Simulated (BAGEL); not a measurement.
**C3H6S+ (SMILES [CH2][CH+]SC): ROHF/def2-SVP (density fitting with qzvpp-jkfit)**

What is the energy change on altering one bond length of C3H6S+ at ROHF/def2-SVP (density fitting with qzvpp-jkfit)? 

Program for the calculation: BAGEL 1.2.2.

2 further runs of the same task are left out: 2 set aside as unsound or not needed.

## Step 1: The molecule

C3H6S+: 10 atoms, total charge +1, spin state doublet. SMILES: `[CH2][CH+]SC`. The shape is that of a GFN2-xTB optimisation. This is one conformer, not always the lowest.

Bond lengths: C1–C2 1.344 Å, C2–S3 1.729 Å, S3–C4 1.788 Å, C1–H5 1.079 Å, C1–H6 1.079 Å, C2–H7 1.082 Å, C4–H8 1.089 Å, C4–H9 1.090 Å, C4–H10 1.087 Å. Some angles: C1–C2–S3 121.2°, C2–S3–C4 101.8°, C1–C2–H7 122.0°, S3–C2–H7 116.8°, C2–C1–H5 121.1°, C2–C1–H6 122.1°, S3–C4–H8 110.2°, S3–C4–H9 110.0°, S3–C4–H10 108.2°, H5–C1–H6 116.8°.

## Step 2: A single-point energy at ROHF/def2-SVP (density fitting with qzvpp-jkfit)

Contents of input.json:

```json
{ "bagel": [

{
  "title": "molecule",
  "basis": "svp",
  "df_basis": "qzvpp-jkfit",
  "angstrom": true,
  "geometry": [
    { "atom": "C", "xyz": [      -0.447170,       1.863340,      -0.960220 ] },
    { "atom": "C", "xyz": [      -0.238740,       0.597410,      -0.560260 ] },
    { "atom": "S", "xyz": [       0.369670,       0.246130,       1.019550 ] },
    { "atom": "C", "xyz": [       0.444230,      -1.540420,       0.993200 ] },
    { "atom": "H", "xyz": [      -0.826330,       2.080750,      -1.946700 ] },
    { "atom": "H", "xyz": [      -0.246930,       2.707980,      -0.319140 ] },
    { "atom": "H", "xyz": [      -0.442000,      -0.248110,      -1.203630 ] },
    { "atom": "H", "xyz": [      -0.541150,      -1.954380,       0.782950 ] },
    { "atom": "H", "xyz": [       1.143410,      -1.872350,       0.226240 ] },
    { "atom": "H", "xyz": [       0.785010,      -1.880340,       1.968010 ] }
  ]
},

{
  "title": "rohf",
  "charge": 1,
  "nopen": 1
},

{
  "title": "print",
  "file": "orbitals.molden",
  "orbitals": true
}

]}
```

Run with:

```
$ BAGEL_NUM_THREADS=1 BAGEL input.json > input.out
```

Log:

```text
* using 1 threads per process

  ===============================================================
  ===============================================================

  *** Geometry ***

  { "atom" : "C", "xyz" : [     -0.845029,      3.521202,     -1.814553 ] },
  { "atom" : "C", "xyz" : [     -0.451153,      1.128941,     -1.058738 ] },
  { "atom" : "S", "xyz" : [      0.698575,      0.465118,      1.926670 ] },
  { "atom" : "C", "xyz" : [      0.839473,     -2.910972,      1.876876 ] },
  { "atom" : "H", "xyz" : [     -1.561537,      3.932048,     -3.678730 ] },
  { "atom" : "H", "xyz" : [     -0.466630,      5.117341,     -0.603087 ] },
  { "atom" : "H", "xyz" : [     -0.835259,     -0.468860,     -2.274531 ] },
  { "atom" : "H", "xyz" : [     -1.022625,     -3.693243,      1.479561 ] },
  { "atom" : "H", "xyz" : [      2.160732,     -3.538229,      0.427532 ] },
  { "atom" : "H", "xyz" : [      1.483454,     -3.553328,      3.719000 ] },

  Number of auxiliary basis functions:      461

  Since a DF basis is specified, we compute 2- and 3-index integrals:
    o Being stored without compression. Storage requirement is 0.030 GB

  Number of basis functions:       90
  Number of electrons      :       40

    * METHOD: MOLECULE                             0.18

  *** Open-shell HF ***

  === Nuclear Repulsion ===
   154.5400481090

      * DIIS with orbital gradients will be used.

  === ROHF iteration (svp) ===
      0       -513.96878963          0.02583443           0.09
      1       -514.07704864          0.01313137           0.10
      2       -514.09809877          0.00672996           0.10
      3       -514.10602497          0.00131336           0.09
      4       -514.10656764          0.00044677           0.10
      5       -514.10670741          0.00025783           0.10
      6       -514.10680726          0.00019865           0.09
      7       -514.10690124          0.00016640           0.09
      8       -514.10695932          0.00010179           0.10
      9       -514.10697630          0.00003733           0.10
     10       -514.10709863          0.00001427           0.10
     11       -514.10709159          0.00000887           0.10
     12       -514.10708616          0.00000250           0.10
     13       -514.10709298          0.00000074           0.09
     14       -514.10709251          0.00000028           0.10
     15       -514.10709262          0.00000015           0.09
     16       -514.10709270          0.00000005           0.10
     17       -514.10709272          0.00000002           0.10
     18       -514.10709273          0.00000001           0.10
    * SCF iteration converged.

    * S^2 (ROHF) is 0.7500

    * Permanent dipole moment:
           (    0.144090,     0.063861,     0.396170) a.u.

    * METHOD: ROHF                                 1.94

    * METHOD: PRINT                                0.01

  ===============================================================
```

It took 2.2 s on 1 thread of Arm Neoverse V2, shared host; peak memory 0.12 GiB.

## Step 3: The distorted shape

Contents of input.json:

```json
{ "bagel" : [

{
  "title" : "molecule",
  "basis" : "svp",
  "df_basis" : "qzvpp-jkfit",
  "angstrom" : true,
  "geometry" : [
    { "atom" : "C", "xyz" : [      -0.386183,       2.117034,      -0.767180 ] },
    { "atom" : "C", "xyz" : [      -0.177753,       0.851104,      -0.367220 ] },
    { "atom" : "S", "xyz" : [       0.430657,       0.499824,       1.212590 ] },
    { "atom" : "C", "xyz" : [       0.505217,      -1.286726,       1.186240 ] },
    { "atom" : "H", "xyz" : [      -0.765343,       2.334444,      -1.753660 ] },
    { "atom" : "H", "xyz" : [      -0.185943,       2.961674,      -0.126100 ] },
    { "atom" : "H", "xyz" : [      -0.442000,      -0.248110,      -1.203630 ] },
    { "atom" : "H", "xyz" : [      -0.480163,      -1.700686,       0.975990 ] },
    { "atom" : "H", "xyz" : [       1.204397,      -1.618656,       0.419280 ] },
    { "atom" : "H", "xyz" : [       0.845997,      -1.626646,       2.161050 ] }
  ]
},

{ "title" : "rohf", "charge" : 1, "nopen" : 1 },

{ "title" : "print", "file" : "orbitals.molden", "orbitals" : true }

]}
```

Run with:

```
$ BAGEL_NUM_THREADS=1 BAGEL input.json > input.out
```

Log:

```text
* using 1 threads per process

  ===============================================================
  ===============================================================

  *** Geometry ***

  { "atom" : "C", "xyz" : [     -0.729780,      4.000614,     -1.449760 ] },
  { "atom" : "C", "xyz" : [     -0.335904,      1.608353,     -0.693945 ] },
  { "atom" : "S", "xyz" : [      0.813824,      0.944530,      2.291463 ] },
  { "atom" : "C", "xyz" : [      0.954722,     -2.431560,      2.241669 ] },
  { "atom" : "H", "xyz" : [     -1.446289,      4.411460,     -3.313937 ] },
  { "atom" : "H", "xyz" : [     -0.351381,      5.596753,     -0.238294 ] },
  { "atom" : "H", "xyz" : [     -0.835259,     -0.468860,     -2.274531 ] },
  { "atom" : "H", "xyz" : [     -0.907377,     -3.213831,      1.844354 ] },
  { "atom" : "H", "xyz" : [      2.275980,     -3.058817,      0.792324 ] },
  { "atom" : "H", "xyz" : [      1.598703,     -3.073915,      4.083793 ] },

  Number of auxiliary basis functions:      461

  Since a DF basis is specified, we compute 2- and 3-index integrals:
    o Being stored without compression. Storage requirement is 0.030 GB

  Number of basis functions:       90
  Number of electrons      :       40

    * METHOD: MOLECULE                             0.18

  *** Open-shell HF ***

  === Nuclear Repulsion ===
   153.2859689130

      * DIIS with orbital gradients will be used.

  === ROHF iteration (svp) ===
      0       -513.92358403          0.02564575           0.10
      1       -514.03265901          0.01327711           0.10
      2       -514.05429005          0.00679607           0.10
      3       -514.06252661          0.00139353           0.10
      4       -514.06314048          0.00047211           0.10
      5       -514.06327861          0.00025947           0.10
      6       -514.06338026          0.00020280           0.10
      7       -514.06346935          0.00017493           0.10
      8       -514.06353391          0.00014661           0.10
      9       -514.06350582          0.00005071           0.10
     10       -514.06369651          0.00002016           0.10
     11       -514.06370278          0.00001185           0.10
     12       -514.06369373          0.00000321           0.10
     13       -514.06369978          0.00000096           0.10
     14       -514.06370061          0.00000046           0.10
     15       -514.06370077          0.00000023           0.10
     16       -514.06370076          0.00000011           0.10
     17       -514.06370080          0.00000005           0.10
     18       -514.06370084          0.00000004           0.10
     19       -514.06370083          0.00000002           0.10
     20       -514.06370084          0.00000001           0.10
     21       -514.06370084          0.00000001           0.10
    * SCF iteration converged.

    * S^2 (ROHF) is 0.7500

    * Permanent dipole moment:
           (    0.153731,     0.093662,     0.425556) a.u.

    * METHOD: ROHF                                 2.24

    * METHOD: PRINT                                0.01

  ===============================================================
```

Run time: 2.6 s. Hardware: 1 thread of Arm Neoverse V2, shared host; peak memory 0.12 GiB.

## Step 4: Summary of results

Level: ROHF/def2-SVP (density fitting with qzvpp-jkfit).

| quantity | value |
| --- | --- |
| first shape: total energy | -514.10709 Eh |
| first shape: ⟨S²⟩ | 0.750 |
| distorted shape: total energy | -514.06370 Eh |
| distorted shape: ⟨S²⟩ | 0.750 |
| energy change with the C2–H7 bond stretched from 1.082 to 1.406 Å | 1.181 eV |

In words: With the C2–H7 bond stretched from 1.082 to 1.406 Å the energy rises by 1.18 eV (27 kcal/mol). The first shape isn't relaxed at this level, so the change isn't measured from a minimum.
